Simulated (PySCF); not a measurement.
Tetramethylhydrazine, C4H12N2.
SMILES with atom numbers: `[CH3:1][N:2]([CH3:3])[N:4]([CH3:5])[CH3:6]` (hydrogens: H7, H8, H9 on C1; H10, H11, H12 on C3; H13, H14, H15 on C5; H16, H17, H18 on C6)

Torsions of this conformer, `[CH3:1][N:2]([CH3:3])[N:4]([CH3:5])[CH3:6]`: C1–N2–N4–C5 -83°.

The closed-shell ground state was solved at several levels (PySCF, density fitting, gas phase, non-relativistic). One conformer (not necessarily the lowest) at the GFN2-xTB geometry, without solvent, vibrations or thermal averaging.

```csv
level,basis functions,total energy (Eh),HOMO (eV),LUMO (eV),gap (eV),dipole (D)
B3LYP/def2-SVPD,216,-268.9217,-5.90,0.42,6.32,0.93
PBE0/pcSseg-1,162,-268.7379,-6.06,1.39,7.45,1.01
```

**Question.** What might B3LYP/pcJ-1 (282 basis functions) give for the same quantities?

**Answer.** Total energy -269.1182 Eh, HOMO -5.83 eV, LUMO 1.11 eV, gap 6.94 eV, dipole 0.95 D.

**Question.** Over all these levels, which gives the widest orbital gap and which the narrowest?

**Answer.** PBE0/pcSseg-1 (global hybrid, 25 % exact exchange) has the widest, 7.45 eV, and B3LYP/def2-SVPD (global hybrid, 20 % exact exchange) the narrowest, 6.32 eV. Functional and basis both differ between the two, so the spread mixes both effects.

**Question.** How far do the dipole and the HOMO energy spread over the levels?

**Answer.** The dipole runs from 0.93 to 1.01 D (mean 0.96 D) and the HOMO from -6.06 to -5.83 eV.

Wall-clock times with 18 atoms in the input: PBE0/pcSseg-1 NMR shielding, 35 s on one thread of Arm Neoverse N1; TDDFT B3LYP/def2-SVPD, 82 s on one thread (processor not recorded); B3LYP/pcJ-1 indirect spin-spin coupling, 3 min on one thread (processor not recorded). This isn't a like-for-like benchmark. Some hosts were shared, so the times are rough.
